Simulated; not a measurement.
`O=CNCF` → `N/C(F)=C\O`  (isomerisation)

Program: an electronic-structure code. Geometries: PBE0-D4/def2-TZVP. ΔE: electronic, gas phase. CCSD(T)/CBS is the MP2 limit (def2-TZVPP, def2-QZVPP) plus CCSD(T) − MP2 in def2-TZVPP, frozen cores. DFT in def2-TZVPP. B3LYP here is the variant with VWN-RPA as its local correlation; programs differ in this. Each species was taken in one conformer, which may not be the lowest.

`O=CNCF`:

```xyz
9

O     0.766    0.255   -1.826
C     0.825   -0.553   -0.937
N     0.232   -0.417    0.286
C    -0.632    0.659    0.595
F    -1.955    0.314    0.386
H     1.397   -1.495   -1.017
H     0.294   -1.191    0.926
H    -0.391    1.495   -0.061
H    -0.536    0.933    1.647
```

`N/C(F)=C\O`:

Cartesian coordinates in Å:
```
N -1.032 0.679 -0.015
C -0.302 -0.500 0.081
F -0.997 -1.650 0.267
C 1.022 -0.535 -0.002
O 1.781 0.567 -0.186
H -1.556 0.891 0.826
H -1.663 0.692 -0.808
H 1.582 -1.457 0.074
H 1.165 1.313 -0.237
```

(1) Is it downhill or uphill in electronic energy at CCSD(T)/CBS, and by how much? (Estimate.)

(2) What do these levels give: revPBE-D4, r2SCANh-D4, r2SCAN0-D4, PBE, revPBE, r2SCAN, B3LYP, RPA@PBE/def2-TZVPP, MP2/def2-SVP, CCSD/def2-SVP, HF/def2-TZVPP, HF/CBS(def2)? (Best estimate.)

Largest T1 diagnostic among the species: 0.014.

## Answers

(1) The program gave: Uphill: ΔE = +19.4 kcal/mol.

(2) The program gave: revPBE-D4 20.7, r2SCANh-D4 20.7, r2SCAN0-D4 20.5, PBE 19.7, revPBE 20.8, r2SCAN 20.8, B3LYP 21.1, RPA@PBE/def2-TZVPP 22.0, MP2/def2-SVP 24.3, CCSD/def2-SVP 23.2, HF/def2-TZVPP 25.3, HF/CBS(def2) 25.3 kcal/mol.

Leaving LDA and LC-ωPBE aside and taking each functional with its dispersion term where it has one, the values, not all of them listed here, spread over 2.2 kcal/mol, from PBE-D4 to B2PLYP. LDA lies −3.5 kcal/mol from PBE without D4. At CCSD(T), def2-SVP lies +3.8 kcal/mol from the extrapolated value and def2-TZVPP +1.0 kcal/mol. In def2-TZVPP, CCSD(T) changes the Hartree–Fock value by −4.9 kcal/mol (the triples alone add −0.2 kcal/mol) and MP2 changes it by −3.7 kcal/mol.

Wall-clock times of runs on species here (9 atoms): revPBE-D4/def2-TZVPP single point (2 runs), 1.9 to 2.5 s each; PBE-D4/def2-TZVPP single point (2 runs), 2.4 to 3.1 s each; r2SCAN0-D4/def2-TZVPP single point (2 runs), 4 to 6 s each; CCSD(T)/def2-SVP single point (2 runs), 5 to 6 s each; PBE0-D4/def2-TZVP relaxation (2 runs), 31 to 81 s each; PBE0-D4/def2-TZVP vibrational analysis (2 runs), 2 to 2.5 min each. They ran on 2 threads of AMD EPYC 7B13 or Arm Neoverse V1. The hosts were shared with other jobs. The program was a development build.
